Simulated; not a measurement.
## What a trial cell of Ca₃Pb relaxes into

Theory: DFT PBE, scalar-relativistic, plane waves, PAW. Cutoff 420 eV, Γ-centred k mesh, Gaussian smearing, no spin polarisation in the final step.

Ca₃Pb was placed on the A15 structure type (Pm-3n, No. 223), with Pb in place of Si, Ca in place of Cr, at a guessed volume.

```
Ca Pb
1.0
     6.40258    0.00000    0.00000
     0.00000    6.40258    0.00000
     0.00000    0.00000    6.40258
Ca Pb
6 2
Direct
  0.00000 0.50000 0.25000
  0.00000 0.50000 0.75000
  0.25000 0.00000 0.50000
  0.75000 0.00000 0.50000
  0.50000 0.75000 0.00000
  0.50000 0.25000 0.00000
  0.00000 0.00000 0.00000
  0.50000 0.50000 0.50000
```

Steps on the 6×6×6 mesh (8 atoms). 4 of 4 steps are shown, and the free energy counts from the last. Trial steps that were taken back and renewals of the plane-wave basis can be among the rows.

```tsv
step	ΔF (meV/atom)	V (Å³/atom)	P (GPa)
1	6.5	32.81	1.20
2	0.9	33.96	0.40
3	0.1	34.56	0.02
4	0.0	34.56	0.02
```

A final relaxation ran on a 6×6×6 mesh. The relaxed crystal, Pm-3n (No. 223):

Space group Pm-3n (No. 223). a = 6.515 Å, b = 6.515 Å, c = 6.515 Å, α = 90.00°, β = 90.00°, γ = 90.00°
```
atom site symmetry x y z
  Ca    6c     -4m.2  0.0000  0.5000  0.2500
  Pb    2a m-3.  0.0000  0.0000  0.0000
```

```
Volume per atom          : 34.56 Å³
Density                  : 3.93 g/cm³
Energy over the elements : -0.22 eV/atom
Gap on the 6×6×6 mesh    : 0 eV (a metal)
```

The zero of energy is the elements' standard structures at the same level; no fitted shifts are applied.

The final run used a 6×6×6 mesh on its 8-atom cell and 0.10 eV smearing. For metals, differences of a few meV/atom aren't resolved. Spin–orbit coupling is left out.

A later test with randomly moved atoms came back to it.

Cost: 4 runs of about 2.8 core-minutes in all, on Intel Xeon 6975P-C (Granite Rapids) (shared hosts).